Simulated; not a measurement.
The input, for the program:

```yaml
crystal:
  periodic: [false, false, false]
  atoms:
    - {symbol: B, position_ang: [0.000015, -0.190793, 1.147052]}
    - {symbol: Ga, position_ang: [0.000028, 0.004280, -0.797193]}
    - {symbol: N, position_ang: [0.000001, -0.082369, -2.588548]}
    - {symbol: H, position_ang: [-0.000044, 0.268883, 2.238689]}
basis:
  gaussian: {orbitals: 6-31G}
total_charge: 1
magnetization: {spin_polarized: false, initial_magnetization: 1}
hamiltonian: {xc: {name: PBE}}
correlation: {method: ccsd_t, electrons: outside_noble_gas, diis_vectors: 12}
```

```sh
$ dft run in.yaml --threads 1 --pin off --events-out ev --progress --plain --max-ram 2393MiB
```

Roughly how long does this take on 1 thread of Arm Neoverse V1, shared host, and how much host memory?

24 s wall and 0.14 GiB.

```
543 factors; integrals over basis functions are off by at most 2.8e-4 eV
mean field evaluation 1: about -54463.1214 eV, gradient 1.3e2 eV
mean field evaluation 2: about -54463.1023 eV, gradient 1.3e2 eV
mean field evaluation 4: about -54478.9402 eV, gradient 7.7e1 eV
mean field evaluation 8: about -54478.9429 eV, gradient 9.2e1 eV
mean field evaluation 16: about -54525.3198 eV, gradient 1.6e-1 eV
mean field evaluation 32: about -54525.3199 eV, gradient 9.3e-9 eV
mean field evaluation 64: about -54525.3189 eV, gradient 9.0e-3 eV
mean field evaluation 96: about -54525.3184 eV, gradient 1.4e-2 eV
mean field evaluation 128: about -54525.3198 eV, gradient 2.0e-2 eV
mean field evaluation 160: about -54525.3199 eV, gradient 1.8e-3 eV
...
mean field -54525.31990788 eV, -2003.7685480253 hartree, gradient 3.1e-9 eV, S^2 0.750000; 9 other end points of the search recorded, 0 dependent functions left out
...
unrestricted determinant -54482.31870804 eV, -2002.1882830783 hartree, S^2 1.7632
16 core orbitals not correlated: weight in the atoms' cores, before any rotation towards them, 0.926 or more for the frozen orbitals, at most 0.063 for the correlated occupied ones
reference -54477.96955548 eV, -2002.0284546700 hartree; 6, 5 occupied and 27, 28 virtual orbitals, 543 factors
second order -7.67906742 eV of doubles, -1.11547115 eV of singles
...
cycle  18  -7.41342438 eV  change    5.3e-3 eV  update   3.9e-4
cycle  19  -7.41594065 eV  change   -2.5e-3 eV  update   3.4e-4
cycle  20  -7.41586103 eV  change    8.0e-5 eV  update   1.5e-4
cycle  21  -7.41618518 eV  change   -3.2e-4 eV  update   9.7e-5
cycle  22  -7.41617280 eV  change    1.2e-5 eV  update   5.0e-5
cycle  23  -7.41619328 eV  change   -2.0e-5 eV  update   3.0e-5
cycle  24  -7.41620284 eV  change   -9.6e-6 eV  update   1.9e-5
cycle  25  -7.41617423 eV  change    2.9e-5 eV  update   1.2e-5
cycle  26  -7.41617806 eV  change   -3.8e-6 eV  update   8.2e-6
cycle  27  -7.41617854 eV  change   -4.8e-7 eV  update   5.7e-6
perturbative correction -0.60156496 eV, -0.0221071044 hartree
WARN: the results are in doubt because among natural orbitals full CI differs from the method by +0.103 eV
Total energy: -54485.98729898 eV, -2002.3231013090 hartree
In doubt: among natural orbitals full CI differs from the method by +0.103 eV
```

The T1 diagnostic is 0.120.
